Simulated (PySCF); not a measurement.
Consider isobutyraldehyde, `CC(C)C=O` (C4H8O). Optimised structure (Å), atoms numbered from 1:
```
C    -0.3332    1.3601   -0.0268
C     0.1300   -0.0443   -0.4142
C    -0.8478   -1.1162    0.0653
C     1.4881   -0.2994    0.1889
O     2.5011   -0.4938   -0.4290
H    -0.3997    1.4717    1.0679
H    -1.3326    1.5616   -0.4411
H     0.3528    2.1321   -0.4064
H     0.2491   -0.1077   -1.5077
H    -0.5371   -2.1225   -0.2538
H    -1.8528   -0.9277   -0.3410
H    -0.9303   -1.1178    1.1646
H     1.5031   -0.2935    1.3131
```

These are calculated values, ωB97X-D3(BJ)/ma-def2-TZVP in PySCF (grid level 2) at geometries from PBE0-D3(BJ)/ma-def2-SVP. The prefix ma- adds one diffuse s and one diffuse p function on all atoms but H. Thermal corrections: PBE0-D3(BJ)/ma-def2-SVP frequencies, unscaled, ideal gas at 298.15 K and 1 bar, quasi-RRHO entropy.

Task: Rank these of its positions by gas-phase deprotonation enthalpy, most acidic first.
A. C2 (carbon α to the carbonyl-type group)
B. C4 (carbonyl-type carbon)

Result: A (1539 kJ/mol), B (1654 kJ/mol).

Task: For C2 (carbon α to the carbonyl-type group), what are ΔE (electronic) and ΔG(298 K) of the loss of the proton?

Result: ΔE = 1573 and ΔG = 1509 kJ/mol, beside ΔH = 1539 kJ/mol. The product is `C[C-](C)C=O`.

Caveats: C1 is not listed: the run failed or kept an imaginary mode, or the ion rearranged or equalled another.

The PySCF run behind this (13 atoms in its input) took 14 min on one thread of Arm Neoverse V1, with a peak memory of 0.8 GiB. The host was shared with other jobs.
